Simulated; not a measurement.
**Zr2O3: from a trial structure to a relaxed crystal**

Method: DFT PBE, scalar-relativistic, plane waves, PAW. Cutoff 420 eV, Γ-centred k mesh, Gaussian smearing, no spin polarisation in the final step.

The start puts Zr2O3 on the sites of a reported Mg3P2 cell (Pn-3m, No. 224), with Zr in place of P, O in place of Mg, at a guessed volume.

```
Zr O
1.0
     5.01989    0.00000    0.00000
     0.00000    5.01989    0.00000
     0.00000    0.00000    5.01989
Zr O
4 6
Cartesian
  1.2550 1.2550 1.2550
  1.2550 3.7649 3.7649
  3.7649 3.7649 1.2550
  3.7649 1.2550 3.7649
  0.0000 2.5099 2.5099
  0.0000 2.5099 0.0000
  2.5099 0.0000 2.5099
  0.0000 0.0000 2.5099
  2.5099 0.0000 0.0000
  2.5099 2.5099 0.0000
```

Steps on the 4×4×4 mesh (10 atoms). 4 of 4 steps are shown, and the free energy counts from the last. Trial steps that were taken back and renewals of the plane-wave basis can be among the rows.

```csv
step,ΔF (meV/atom),V (Å³/atom),P (GPa)
1,7.1,12.65,6.19
2,2.0,13.10,-1.29
3,1.4,13.02,-0.05
4,0.0,13.02,0.13
```

A final relaxation ran on a 8×8×8 mesh. The relaxed crystal, Pn-3m (No. 224):

```cif
data_structure
_symmetry_space_group_name_H-M 'Pn-3m:1'
_symmetry_Int_Tables_number 224
_cell_length_a 5.0694
_cell_length_b 5.0694
_cell_length_c 5.0694
_cell_angle_alpha 90.000
_cell_angle_beta 90.000
_cell_angle_gamma 90.000
_cell_volume 130.28
loop_
_atom_site_label
_atom_site_type_symbol
_atom_site_symmetry_multiplicity
_atom_site_Wyckoff_symbol
_atom_site_fract_x
_atom_site_fract_y
_atom_site_fract_z
_atom_site_occupancy
Zr1 Zr 4 b 0.25000 0.25000 0.25000 1
O1 O 6 d 0.00000 0.50000 0.50000 1
```

```yaml
Volume_per_atom: 13.03 Å³
Density: 5.87 g/cm³
Energy_over_the_elements: -2.95 eV/atom
Gap_on_the_8×8×8_mesh: 0 eV (a metal)
```

Energies over the elements count from the elements' standard structures at the same level (O₂ as a molecule), with no empirical corrections.

The final run used a 8×8×8 mesh on its 10-atom cell and 0.10 eV smearing. The k mesh leaves about 4 meV/atom of noise in metals.

Symmetry constrained the relaxation, so the result can be a saddle point.

Cost: 3 runs of about 0.66 core-minutes in all, on Intel Xeon 6975P-C (Granite Rapids) (shared hosts).